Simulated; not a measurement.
# SiH4O (SMILES O[SiH3]): SVWN5/cc-pVTZ

What is the vertical singlet–triplet gap of SiH4O at SVWN5/cc-pVTZ? 

Program for the calculation: unnamed code.

47 further runs of the same task are left out: 47 set aside as unsound or not needed.

**1. The structure to begin with**

SiH4O has 6 atoms, charge 0, and is taken as a singlet. SMILES: `O[SiH3]`. The coordinates come from a PBE0-D4/def2-TZVP relaxation.

Bond lengths: O1–Si2 1.648 Å, O1–H3 0.957 Å, Si2–H4 1.489 Å, Si2–H5 1.481 Å, Si2–H6 1.489 Å. Angles: O1–Si2–H4 111.7°, O1–Si2–H5 105.9°, O1–Si2–H6 111.7°, Si2–O1–H3 117.9°, H4–Si2–H5 109.9°, H4–Si2–H6 107.9°, H5–Si2–H6 109.9°.

**2. A single-point energy at SVWN5/cc-pVTZ**

job.yaml reads:

```yaml
crystal:
  periodic: [false, false, false]
  atoms:
    - symbol: O
      position_ang: [0.636700, -1.030300, 0.419000]
    - symbol: Si
      position_ang: [-0.035700, 0.346500, -0.187000]
    - symbol: H
      position_ang: [0.069100, -1.629200, 0.904700]
    - symbol: H
      position_ang: [-1.128300, 0.045700, -1.152800]
    - symbol: H
      position_ang: [1.060500, 1.064900, -0.875600]
    - symbol: H
      position_ang: [-0.602300, 1.202400, 0.891700]
basis:
  gaussian:
    orbitals: cc-pVTZ
hamiltonian:
  xc: {name: SVWN5}
accuracy: high
output: {orbitals: {seedname: orbitals}}
```

On the command line:

```bash
$ dft run job.yaml --threads 1 --pin off --max-ram 3480MiB --events-out events.jsonl --progress --plain --runs-dir runs
```

What it wrote:

```text
Warning: RAYON_NUM_THREADS=1 ignored (pool sized by the plan → 1); use --threads N
Functional definition: SVWN5
  name "SVWN5"
  exchange = slater_x
  correlation = vwn5_c
2072 factors; integrals over basis functions are off by at most 3.5e-9 eV
mean field evaluation 1: about -9938.8790 eV, gradient 6.0e1 eV
mean field evaluation 2: about -9909.6132 eV, gradient 1.3e2 eV
mean field evaluation 4: about -9944.6030 eV, gradient 3.7e0 eV
mean field evaluation 8: about -9944.6417 eV, gradient 4.5e-2 eV
mean field evaluation 16: about -9944.6417 eV, gradient 1.2e-6 eV
mean field -9944.64171373 eV, -365.4588422595 hartree, gradient 2.2e-8 eV, S^2 0.000000; 0 other end points of the search recorded, 0 dependent functions left out
reference -9944.64171698 eV, -365.4588423787 hartree; 13, 13 occupied and 107, 107 virtual orbitals, 2072 factors
Total energy: -9944.64171698 eV, -365.4588423787 hartree
```

Run time: 5.1 s. Hardware: 1 thread of Arm Neoverse V1, shared host; peak memory 0.29 GiB.

**3. The triplet**

run.yaml reads:

```yaml
basis:
  gaussian: {orbitals: cc-pVTZ}
crystal:
  periodic: [false, false, false]
  atoms:
    - {symbol: O, position_ang: [0.636700, -1.030300, 0.419000]}
    - {symbol: Si, position_ang: [-0.035700, 0.346500, -0.187000]}
    - {symbol: H, position_ang: [0.069100, -1.629200, 0.904700]}
    - {symbol: H, position_ang: [-1.128300, 0.045700, -1.152800]}
    - {symbol: H, position_ang: [1.060500, 1.064900, -0.875600]}
    - {symbol: H, position_ang: [-0.602300, 1.202400, 0.891700]}
magnetization: {spin_polarized: true, initial_magnetization: 2}
hamiltonian: {xc: {name: SVWN5}}
accuracy: high
output: {orbitals: {seedname: orbitals}}
```

On the command line:

```bash
$ dft run run.yaml --threads 1 --pin off --max-ram 3480MiB --events-out events.jsonl --progress --plain --runs-dir runs
```

What it wrote:

```text
Warning: RAYON_NUM_THREADS=1 ignored (pool sized by the plan → 1); use --threads N
Functional definition: SVWN5
  name "SVWN5"
  exchange = slater_x
  correlation = vwn5_c
2072 factors; integrals over basis functions are off by at most 3.5e-9 eV
mean field evaluation 1: about -9932.2032 eV, gradient 4.2e1 eV
mean field evaluation 2: about -9878.4321 eV, gradient 1.1e2 eV
mean field evaluation 4: about -9934.1434 eV, gradient 2.6e1 eV
mean field evaluation 8: about -9938.3342 eV, gradient 7.5e-1 eV
mean field evaluation 16: about -9938.3373 eV, gradient 8.0e-4 eV
mean field evaluation 32: about -9934.6465 eV, gradient 1.3e1 eV
mean field evaluation 64: about -9938.1617 eV, gradient 4.2e0 eV
mean field -9938.33726014 eV, -365.2271578633 hartree, gradient 9.1e-9 eV, S^2 2.002399; 6 other end points of the search recorded, 0 dependent functions left out
reference -9938.33726327 eV, -365.2271579784 hartree; 14, 12 occupied and 106, 108 virtual orbitals, 2072 factors
Total energy: -9938.33726327 eV, -365.2271579784 hartree
```

Wall time 10 s (1 thread of Arm Neoverse V1, shared host); peak memory 0.35 GiB.

**4. What came out**

Level: SVWN5/cc-pVTZ.

| quantity | value |
| --- | --- |
| singlet: total energy | -365.45884 Eh |
| singlet: HOMO energy | -7.23 eV |
| singlet: LUMO energy | -0.89 eV |
| singlet: HOMO–LUMO gap | 6.34 eV |
| triplet: total energy | -365.22716 Eh |
| triplet: HOMO energy (highest over α and β) | -1.83 eV |
| triplet: ⟨S²⟩ | 2.002 |
| vertical energy of the triplet above the singlet | 6.304 eV |

In words: At this shape the triplet lies 6.30 eV (145 kcal/mol) above the singlet.
